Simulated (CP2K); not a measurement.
**doublet [C2F4]+ at 3 levels**

Wanted: a comparison of 3 runs (UHF/STO-3G, GFN1-xTB, PM3) of doublet [C2F4]+. 

The calculation is run with CP2K 2026.2.

1 further run of the same task is left out (set aside as unsound or not needed).

**1. The molecule**

[C2F4]+: 6 atoms, total charge +1, spin state doublet. As SMILES of the parent species, `FC(F)=C(F)F`. The shape is that of a PBE0-D4/def2-TZVP optimisation. That shape belongs to the parent species and isn't relaxed for this state.

Bond lengths: F1–C2 1.310 Å, C2–F3 1.310 Å, C2–C4 1.320 Å, C4–F5 1.310 Å, C4–F6 1.310 Å. Angles: F1–C2–F3 113.3°, F1–C2–C4 123.4°, F3–C2–C4 123.4°, C2–C4–F5 123.4°, C2–C4–F6 123.4°, F5–C4–F6 113.3°.

**2. The energy at UHF/STO-3G (run 1)**

Input file gas.inp:

```
&GLOBAL
  PROJECT_NAME gas
  RUN_TYPE ENERGY
  PRINT_LEVEL MEDIUM
&END

&FORCE_EVAL
  METHOD QUICKSTEP
  &DFT
    BASIS_SET_FILE_NAME ./sto_3g.basis
    POTENTIAL_FILE_NAME POTENTIAL
    CHARGE 1
    MULTIPLICITY 2
    SPIN_POLARIZED T
    # Quickstep
    &QS
      METHOD GAPW
      EPS_DEFAULT 1.0E-10
    &END
    &MGRID
      CUTOFF 280
      REL_CUTOFF 50
      NGRIDS 4
    &END
    # isolated system
    &POISSON
      PERIODIC NONE
      POISSON_SOLVER MULTIPOLE
    &END
    # SCF settings
    &SCF
      SCF_GUESS ATOMIC
      EPS_SCF 1.0E-06
      MAX_SCF 40
      &OT ON
        MINIMIZER DIIS
        PRECONDITIONER FULL_SINGLE_INVERSE
      &END
      &OUTER_SCF
        EPS_SCF 1.0E-06
        MAX_SCF 10
      &END
    &END
    # functional
    &XC
      &XC_FUNCTIONAL NONE
      &END
      # exact exchange
      &HF
        FRACTION 1
        &SCREENING
          EPS_SCHWARZ 1.0E-10
          SCREEN_ON_INITIAL_P F
        &END
        &INTERACTION_POTENTIAL
          POTENTIAL_TYPE COULOMB
        &END
        &MEMORY
          MAX_MEMORY 1050
        &END
      &END
    &END
    &PRINT
      &MOMENTS
        PERIODIC F
        REFERENCE COM
        MAX_MOMENT 1
      &END
      &MO_CUBES
        NLUMO 5
        NHOMO -1
        WRITE_CUBE F
      &END
      &LOWDIN ON
      &END
      &HIRSHFELD OFF
      &END
      &MO_MOLDEN ON
        NDIGITS 8
        NLUMO 5
      &END
    &END
  &END
  # structure
  &SUBSYS
    &CELL
      ABC [angstrom] 9.3 10 8.7
      PERIODIC NONE
    &END
    &COORD
      F      1.169200    -1.134500    -0.708000
      C      0.202500    -0.640200     0.025700
      F     -0.337500    -1.520600     0.832300
      C     -0.188400     0.618800    -0.041100
      F      0.351500     1.499300    -0.847600
      F     -1.155200     1.113100     0.692600
    &END
    &TOPOLOGY
      &CENTER_COORDINATES
      &END
    &END
    &KIND F
      BASIS_SET STO-3G
      POTENTIAL ALL
      LEBEDEV_GRID 194
      RADIAL_GRID 100
    &END
    &KIND C
      BASIS_SET STO-3G
      POTENTIAL ALL
      LEBEDEV_GRID 194
      RADIAL_GRID 100
    &END
  &END
&END
```

Launch:

```
$ OMP_NUM_THREADS=1 cp2k.psmp gas.inp > gas.out
```

The log of the run:

```text
CP2K| version string:                                       CP2K version 2026.2
[...]
 GLOBAL| Method name                                                        CP2K
[...]
 GLOBAL| Run type                                                         ENERGY
[...]
 DFT| Spin unrestricted (spin-polarized) Kohn-Sham calculation               UKS
 DFT| Multiplicity                                                             2
[...]
 DFT| Charge                                                                   1
[...]
 QS| Method:                                                                GAPW
[...]
 QS| Density cutoff [a.u.]:                                                140.0
[...]
 QS| Relative density cutoff [a.u.]:                                        25.0
[...]
                             - Atoms:                                          6
[...]
                             - Spherical basis functions:                     30
[...]
 Number of electrons:                                                         24
[...]
     1 OT DIIS     0.80E-01    0.6     0.47674498      -433.3350555784 -4.33E+02
[...]
     1 OT DIIS     0.80E-01    0.7     0.00000089      -466.6379638742 -7.06E-11
  *** SCF run converged in     1 steps ***
[...]
  Overlap energy of the core charge distribution:               0.00000632377293
  Self energy of the core charge distribution:               -476.47905197729517
  Core Hamiltonian energy:                                    -31.36860726607431
  Hartree energy:                                              73.46537060570647
  Exchange-correlation energy:                                  0.00000000000000
  Hartree-Fock Exchange energy:                               -50.50058331570254
[...]
                     Mulliken Population Analysis
 #  Atom  Element  Kind  Atomic population (alpha,beta) Net charge  Spin moment
       1     F        1         4.529551     4.444959     0.025490     0.084592
       2     C        2         2.940900     2.610020     0.449080     0.330879
       3     F        1         4.529547     4.445017     0.025436     0.084531
       4     C        2         2.940908     2.610026     0.449066     0.330882
       5     F        1         4.529561     4.444997     0.025442     0.084564
       6     F        1         4.529533     4.444982     0.025485     0.084551
 # Total charge and spin       24.000000    23.000000     1.000000     1.000000
[...]
  Dipole moment [Debye]
    X=  0.3503100E-03 Y= -0.1304653E-03 Z= -0.2272449E-03  Total=      0.0004375
[...]
 HOMO - LUMO gap [eV] :   14.785716
 ENERGY| Total FORCE_EVAL ( QS ) energy [hartree]           -466.637963874223317
[...]
```

It took 60 s on 1 thread of Arm Neoverse V1, shared host; peak memory 0.47 GiB.

**3. A single-point energy at GFN1-xTB (run 2)**

Input file calc.inp:

```
&GLOBAL
  PROJECT calc
  RUN_TYPE ENERGY
  PRINT_LEVEL MEDIUM
&END GLOBAL

&FORCE_EVAL
  METHOD QS
  &DFT
    CHARGE 1
    MULTIPLICITY 2
    SPIN_POLARIZED T
    &QS
      METHOD XTB
      EPS_DEFAULT 1.0E-10
      &XTB
        GFN_TYPE 1
        CHECK_ATOMIC_CHARGES F
      &END XTB
    &END QS
    ! isolated system
    &POISSON
      PERIODIC NONE
      POISSON_SOLVER ANALYTIC
    &END POISSON
    &SCF
      SCF_GUESS ATOMIC
      EPS_SCF 1.0E-06
      MAX_SCF 30
      &OT
        MINIMIZER DIIS
        PRECONDITIONER FULL_ALL
      &END OT
      &OUTER_SCF
        EPS_SCF 1.0E-06
        MAX_SCF 5
      &END OUTER_SCF
    &END SCF
    ! extra output
    &PRINT
      &MOMENTS
        PERIODIC F
        REFERENCE COM
        MAX_MOMENT 1
      &END MOMENTS
      &MO_CUBES
        NLUMO 1
        NHOMO -1
        WRITE_CUBE F
      &END MO_CUBES
      &HIRSHFELD OFF
      &END HIRSHFELD
    &END PRINT
  &END DFT
  ! atoms, cell and kinds
  &SUBSYS
    &CELL
      ABC 14.3 15 13.7
      PERIODIC NONE
    &END CELL
    &COORD
      UNIT bohr
      F      2.2094678    -2.1438943    -1.3379261
      C      0.3826695    -1.2098027     0.0485660
      F     -0.6377826    -2.8735175     1.5728191
      C     -0.3560244     1.1693625    -0.0776677
      F      0.6642387     2.8332664    -1.6017319
      F     -2.1830116     2.1034541     1.3088243
    &END COORD
    &TOPOLOGY
      &CENTER_COORDINATES
      &END CENTER_COORDINATES
    &END TOPOLOGY
  &END SUBSYS
&END FORCE_EVAL
```

Launch:

```
$ OMP_NUM_THREADS=1 cp2k.psmp -i calc.inp > calc.out 2>&1
```

The log of the run:

```text
CP2K| version string:                                       CP2K version 2026.2
[...]
 GLOBAL| Method name                                                        CP2K
[...]
 GLOBAL| Run type                                                         ENERGY
[...]
                             - Atoms:                                          6
[...]
                             - Spherical basis functions:                     24
[...]
 Number of electrons:                                                         18
[...]
     1 OT DIIS     0.15E+00    0.0     0.11458278       -23.6699744996 -2.37E+01
[...]
    14 OT DIIS     0.15E+00    0.0     0.00000050       -24.1217349418 -2.94E-10
  *** SCF run converged in    14 steps ***
[...]
 TB_DIPOLE| Moment [Debye]          0.00038474      -0.00016762      -0.00024446
 TB_DIPOLE| Derivative [a.u.]       0.00000000       0.00000000       0.00000000
[...]
 ENERGY| Total FORCE_EVAL ( QS ) energy [hartree]            -24.121734941792184
[...]
```

Wall time 0.56 s (1 thread of Arm Neoverse V1, shared host).

**4. A single-point energy at PM3 (run 3)**

Input file molecule.xyz:

```xyz
6

F      1.169200    -1.134500    -0.708000
C      0.202500    -0.640200     0.025700
F     -0.337500    -1.520600     0.832300
C     -0.188400     0.618800    -0.041100
F      0.351500     1.499300    -0.847600
F     -1.155200     1.113100     0.692600
```

Input file qs.inp:

```
&GLOBAL
  PROJECT_NAME qs
  RUN_TYPE ENERGY
  PRINT_LEVEL MEDIUM
&END GLOBAL

&FORCE_EVAL
  METHOD QS
  &DFT
    CHARGE 1
    MULTIPLICITY 2
    UKS T
    &QS
      METHOD PM3
      EPS_DEFAULT 1.0E-10
      &SE
        &COULOMB
          CUTOFF [angstrom] 50
          RC_RANGE [angstrom] 0
        &END COULOMB
        &EXCHANGE
          CUTOFF [angstrom] 50
          RC_RANGE [angstrom] 0
        &END EXCHANGE
      &END SE
    &END QS
    &POISSON
      PERIODIC NONE
      POISSON_SOLVER ANALYTIC
    &END POISSON
    &SCF
      SCF_GUESS ATOMIC
      EPS_SCF 1.0E-07
      MAX_SCF 150
      ADDED_MOS 2
      &DIAGONALIZATION
        ALGORITHM STANDARD
      &END DIAGONALIZATION
      &MIXING
        METHOD DIRECT_P_MIXING
        ALPHA 0.4
      &END MIXING
    &END SCF
    &PRINT
      &MOMENTS
        PERIODIC F
        REFERENCE COM
        MAX_MOMENT 1
      &END MOMENTS
      &MO ON
        ENERGIES T
        OCCUPATION_NUMBERS T
        NDIGITS 6
        &EACH
          QS_SCF 0
        &END EACH
        ADD_LAST NUMERIC
      &END MO
      &HIRSHFELD OFF
      &END HIRSHFELD
    &END PRINT
  &END DFT
  &SUBSYS
    &CELL
      ABC [angstrom] 12.3 13 11.7
      PERIODIC NONE
    &END CELL
    &TOPOLOGY
      COORD_FILE_NAME molecule.xyz
      COORD_FILE_FORMAT XYZ
      &CENTER_COORDINATES
      &END CENTER_COORDINATES
    &END TOPOLOGY
  &END SUBSYS
&END FORCE_EVAL
```

Launch:

```
$ OMP_NUM_THREADS=1 cp2k.psmp -i qs.inp -o qs.out
```

The log of the run:

```text
CP2K| version string:                                       CP2K version 2026.2
[...]
 GLOBAL| Method name                                                        CP2K
[...]
 GLOBAL| Run type                                                         ENERGY
[...]
                             - Atoms:                                          6
[...]
                             - Spherical basis functions:                     24
[...]
 Number of electrons:                                                         18
[...]
     1 P_Mix/Diag. 0.40E+00    0.0     0.30535308       -67.6938696210 -6.77E+01
[...]
    15 DIIS/Diag.  0.33E-07    0.0     0.00000005       -73.0213213889 -1.93E-12
  *** SCF run converged in    15 steps ***
  Core-core repulsion energy [eV]:                           3018.81360635293049
  Core Hamiltonian energy [eV]:                             -3356.72238018697999
  Two-electron integral energy [eV]:                        -3298.20486438579474
  Electronic energy [eV]:                                   -5005.82481237987759
  Total energy [eV]:                                        -1987.01120602694709
  Atomic reference energy [eV]:                              1990.62608382940061
  Heat of formation [kcal/mol]:                                83.36106907463262
[...]
 SE_DIPOLE| Moment [Debye]         -0.00048713       0.00024475       0.00030824
 SE_DIPOLE| Derivative [a.u.]       0.00000000       0.00000000       0.00000000
 ENERGY| Total FORCE_EVAL ( QS ) energy [hartree]            -73.021321388922956
[...]
```

Run time: 0.28 s. Hardware: 1 thread of Arm Neoverse V1, shared host.

**5. Overview of the runs**

```csv
run,level,scheme,iteration cap,energy (Eh),HOMO energy (eV),LUMO energy (eV),wall time
1,UHF/STO-3G,GAPW,40,-466.637964,-17.59,-6.71,60 s
2,GFN1-xTB,–,30,-24.121735,-21.17,–,0.56 s
3,PM3,–,150,-73.021321,-18.42,-10.64,0.28 s
```

**6. Summary of results**

| quantity | value |
| --- | --- |
| run 3: total energy | -73.02132 Eh |
| run 3: HOMO energy (highest over α and β) | -18.42 eV |
| run 3: LUMO energy (lowest over α and β) | -10.64 eV |
| run 3: heat of formation | 83.4 kcal/mol |

**Reading.** In run 1 the basis is minimal, so the values are rough. Force-field and semi-empirical energies have zeros of their own, so their totals don't compare. All runs together took 61 s, the longest 60 s.
